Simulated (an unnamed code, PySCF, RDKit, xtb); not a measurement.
# Solving C5H9F, step by step, part 3 of 3

Only the formula C5H9F is given. Aim: find the structure of lowest free energy at 298.15 K, then its properties.

xtb, the unnamed code and PySCF; isolated molecules. Earlier steps stand in the parts before.

### Step 17. NMR shieldings (GIAO PBE0/pcSseg-1)

An in-house driver calls PySCF's response routines at GIAO PBE0/pcSseg-1; it has no typed input.

The log of the run:

```text
coarse grid: 12096 points
cycle   1  E = -295.3291296522  dE =  5.407e-01  |g| = 5.277e-01  |ddm| = 3.238e+00
cycle   2  E = -295.2966902504  dE =  3.244e-02  |g| = 7.175e-01  |ddm| = 8.846e-01
cycle   3  E = -295.3841101199  dE = -8.742e-02  |g| = 5.577e-02  |ddm| = 5.135e-01
cycle   4  E = -295.3845180201  dE = -4.079e-04  |g| = 3.167e-02  |ddm| = 5.630e-02
cycle   5  E = -295.3847294810  dE = -2.115e-04  |g| = 4.509e-03  |ddm| = 2.708e-02
cycle   6  E = -295.3847335726  dE = -4.092e-06  |g| = 8.305e-04  |ddm| = 4.535e-03
final grid: 115992 points
cycle   7  E = -295.4290169304  dE = -3.492e-05  |g| = 8.837e-03  |ddm| = 2.577e-02
cycle   8  E = -295.4290024580  dE =  1.447e-05  |g| = 1.238e-02  |ddm| = 1.624e-02
cycle   9  E = -295.4290354178  dE = -3.296e-05  |g| = 8.911e-04  |ddm| = 9.060e-03
cycle  10  E = -295.4290355405  dE = -1.227e-07  |g| = 3.126e-04  |ddm| = 8.257e-04
cycle  11  E = -295.4290355561  dE = -1.560e-08  |g| = 3.585e-05  |ddm| = 2.251e-04
cycle  12  E = -295.4290355563  dE = -2.426e-10  |g| = 9.911e-06  |ddm| = 3.659e-05
converged SCF energy = -295.4290355563

GIAO shielding tensors (ppm)
atom      isotropic    diamagn.    paramagn.     s11        s22        s33       span
  0 C       85.129     243.472    -158.344     54.243     74.408    126.735     72.492
  1 C      147.026     248.846    -101.819    129.477    148.640    162.961     33.484
  2 C      157.862     246.147     -88.284    130.472    168.412    174.703     44.231
  3 C      159.190     246.138     -86.948    131.499    170.119    175.952     44.453
  4 C      149.467     247.078     -97.611    127.202    147.135    174.065     46.863
  5 F      361.086     475.501    -114.415    283.804    371.073    428.382    144.578
  6 H       26.391      29.164      -2.773     23.107     25.893     30.173      7.066
  7 H       30.286      30.236       0.050     26.191     27.694     36.974     10.783
  8 H       29.413      29.126       0.287     25.471     26.732     36.035     10.563
  9 H       29.792      29.375       0.416     24.999     27.279     37.098     12.099
 10 H       29.571      30.032      -0.461     25.518     27.198     35.997     10.479
 11 H       29.534      29.727      -0.194     24.846     27.080     36.675     11.828
 12 H       30.002      30.049      -0.047     24.741     28.096     37.169     12.429
 13 H       29.676      29.842      -0.167     24.784     27.906     36.338     11.554
 14 H       29.427      29.412       0.015     25.143     27.523     35.615     10.472
```

Isotropic shieldings, averaged over atoms that the bond graph makes equivalent (absolute, not shifts):

| atoms | shielding (ppm) |
| --- | --- |
| C1 | 85.1 |
| C2, C5 | 148.2 |
| C3, C4 | 158.5 |
| F6 | 361.1 |
| H7 | 26.39 |
| H8, H9, H14, H15 | 29.70 |
| H10, H11, H12, H13 | 29.72 |

### Step 18. The cation at the same geometry (PBE0/def2-SVPD)

Contents of input.yaml:

```yaml
basis:
  gaussian:
    orbitals: def2-SVPD
crystal:
  periodic: [false, false, false]
  atoms:
    - symbol: C
      position_ang: [-0.499741, 0.623770, -1.275176]
    - symbol: C
      position_ang: [0.551299, 1.466848, -0.556992]
    - symbol: C
      position_ang: [1.157785, 0.470732, 0.446054]
    - symbol: C
      position_ang: [-0.070737, -0.307120, 0.974689]
    - symbol: C
      position_ang: [-1.114575, -0.265777, -0.181299]
    - symbol: F
      position_ang: [0.164701, -0.197061, -2.203344]
    - symbol: H
      position_ang: [-1.237575, 1.205248, -1.839101]
    - symbol: H
      position_ang: [0.053808, 2.291382, -0.027984]
    - symbol: H
      position_ang: [1.273128, 1.898798, -1.257231]
    - symbol: H
      position_ang: [1.732984, 0.953759, 1.242412]
    - symbol: H
      position_ang: [1.832017, -0.207136, -0.089321]
    - symbol: H
      position_ang: [0.183828, -1.329705, 1.269990]
    - symbol: H
      position_ang: [-0.475570, 0.189295, 1.864533]
    - symbol: H
      position_ang: [-2.068177, 0.153036, 0.159137]
    - symbol: H
      position_ang: [-1.326105, -1.252678, -0.603427]
total_charge: 1
magnetization:
  spin_polarized: true
  initial_magnetization: 1
hamiltonian:
  xc: {name: PBE0}
```

Run with:

```bash
$ dft run input.yaml --threads 2 --pin off --max-ram 4350MiB --events-out events.jsonl --progress --plain --runs-dir runs
```

The log of the run, cut to the lines that bear on the results:

```text
Warning: RAYON_NUM_THREADS=2 ignored (pool sized by the plan → 2); use --threads N
Functional definition: PBE0
  name "PBE0"
[...]
1606 factors; their error is unknown
[...]
mean field -8023.65729823 eV, -294.8639670797 hartree, gradient 1.8e-5 eV, S^2 0.752846; 6 other end points of the search recorded, 0 dependent functions left out
reference -8023.65733263 eV, -294.8639683440 hartree; 24, 23 occupied and 171, 172 virtual orbitals, 1606 factors
Total energy: -8023.65733263 eV, -294.8639683440 hartree
```

Wall time 42 s (2 threads of Intel Xeon at 2.50GHz (Skylake/Cascade Lake), shared host); peak memory 0.68 GiB.

Difference from the parent: 10.96 eV.

### Step 19. The anion at the same geometry (PBE0/def2-SVPD)

Contents of input.yaml:

```yaml
crystal:
  periodic: [false, false, false]
  atoms:
    - {symbol: C, position_ang: [-0.499741, 0.623770, -1.275176]}
    - {symbol: C, position_ang: [0.551299, 1.466848, -0.556992]}
    - {symbol: C, position_ang: [1.157785, 0.470732, 0.446054]}
    - {symbol: C, position_ang: [-0.070737, -0.307120, 0.974689]}
    - {symbol: C, position_ang: [-1.114575, -0.265777, -0.181299]}
    - {symbol: F, position_ang: [0.164701, -0.197061, -2.203344]}
    - {symbol: H, position_ang: [-1.237575, 1.205248, -1.839101]}
    - {symbol: H, position_ang: [0.053808, 2.291382, -0.027984]}
    - {symbol: H, position_ang: [1.273128, 1.898798, -1.257231]}
    - {symbol: H, position_ang: [1.732984, 0.953759, 1.242412]}
    - {symbol: H, position_ang: [1.832017, -0.207136, -0.089321]}
    - {symbol: H, position_ang: [0.183828, -1.329705, 1.269990]}
    - {symbol: H, position_ang: [-0.475570, 0.189295, 1.864533]}
    - {symbol: H, position_ang: [-2.068177, 0.153036, 0.159137]}
    - {symbol: H, position_ang: [-1.326105, -1.252678, -0.603427]}
basis:
  gaussian:
    orbitals: def2-SVPD
magnetization:
  spin_polarized: true
  initial_magnetization: 1
scf:
  lower_state_search: off
total_charge: -1
hamiltonian:
  xc: {name: PBE0}
```

Run with:

```bash
$ dft run input.yaml --threads 2 --pin off --max-ram 4350MiB --events-out events.jsonl --progress --plain --runs-dir runs
```

The log of the run, cut to the lines that bear on the results:

```text
Warning: RAYON_NUM_THREADS=2 ignored (pool sized by the plan → 2); use --threads N
Functional definition: PBE0
  name "PBE0"
[...]
1606 factors; their error is unknown
[...]
mean field -8032.80220770 eV, -295.2000363039 hartree, gradient 4.0e-6 eV, S^2 0.750394; 0 other end points of the search recorded, 0 dependent functions left out
reference -8032.80224587 eV, -295.2000377069 hartree; 25, 24 occupied and 170, 171 virtual orbitals, 1606 factors
Total energy: -8032.80224587 eV, -295.2000377069 hartree
Checks for a lower state left out: stability, starts, cluster_reference, orbital_swaps, neighbouring_geometries, increment
```

It took 17 s on 2 threads of Intel Xeon at 2.50GHz (Skylake/Cascade Lake), shared host; peak memory 0.61 GiB.

Parent less the species with the added electron: -1.82 eV. The extra electron isn't bound at this geometry, so the number measures the basis, not the molecule.

### Step 20. The triplet at the same geometry (PBE0/def2-SVPD)

Changes to input.yaml since step 19:

```diff
@@ -21,9 +21,7 @@
     orbitals: def2-SVPD
+total_charge: 0
 magnetization:
   spin_polarized: true
-  initial_magnetization: 1
-scf:
-  lower_state_search: off
-total_charge: -1
+  initial_magnetization: 2
 hamiltonian:
-  xc: {name: PBE0}
+  xc: pbe0
```

Run with:

```bash
$ dft run input.yaml --threads 2 --pin off --max-ram 4350MiB --events-out events.jsonl --progress --plain --runs-dir runs
```

The log of the run, cut to the lines that bear on the results:

```text
Warning: RAYON_NUM_THREADS=2 ignored (pool sized by the plan → 2); use --threads N
Functional definition: PBE0
  name "PBE0"
[...]
1606 factors; their error is unknown
[...]
mean field -8026.29809436 eV, -294.9610145474 hartree, gradient 1.7e-5 eV, S^2 2.002763; 7 other end points of the search recorded, 0 dependent functions left out
reference -8026.29813782 eV, -294.9610161447 hartree; 25, 23 occupied and 170, 172 virtual orbitals, 1606 factors
Total energy: -8026.29813782 eV, -294.9610161447 hartree
```

Wall time 72 s (2 threads of Intel Xeon at 2.50GHz (Skylake/Cascade Lake), shared host); peak memory 0.94 GiB.

It lies 8.32 eV above the singlet.

### Step 21. Outcome

This closing draws on all 3 parts.

```
                                               quantity                                                                       value
                                 lowest structure found                                                       FC1CCCC1, singlet, C1
                                          next finalist                                 FC1CCCC1, singlet, 2.2 kcal/mol higher in G
              share at equilibrium, among the finalists                                                                      97.7 %
                                                 funnel  183 starts, 173 minima at GFN2-xTB, 18 screening runs, 6 relaxed, 3 ranked
harmonic wavenumbers, lowest and highest (B3LYP/6-31G*)                                                            70 and 3127 cm⁻¹
                    rotational constants, same geometry                                                0.1742, 0.1152, 0.09166 cm⁻¹
                         dipole moment (PBE0/def2-SVPD)                                                                      1.95 D
                           HOMO energy (PBE0/def2-SVPD)                                                                    -8.91 eV
                           LUMO energy (PBE0/def2-SVPD)                                                                     0.68 eV
                         HOMO–LUMO gap (PBE0/def2-SVPD)                                                                     9.59 eV
                 lowest excitation (TD-B3LYP/def2-SVPD)                                                         8.15 eV (f = 0.008)
           strongest of the states computed, same level                                                         8.98 eV (f = 0.051)
    lowest triplet excitation, same level, Tamm-Dancoff                                                                     7.97 eV
                             vertical ionisation energy                                                                    10.96 eV
                             vertical electron affinity                          -1.82 eV (unbound: the value depends on the basis)
                          vertical triplet less singlet                                                                    +8.32 eV
```

**Reading.** `FC1CCCC1` comes out lowest. The next finalist is drawn with the same bonds. GFN2-xTB, HF/STO-3G, r2SCAN-D4/def2-SVP, B3LYP/6-31G*, HF/def2-SVP and MP2/def2-SVP already put its bonding pattern lowest among the structures in one piece. 40 minima inside the window were never screened. Lowest found is not proven lowest: the search is finite, and each finalist counts with one conformer. Patterns outside the rules of the enumeration were met only by chance.
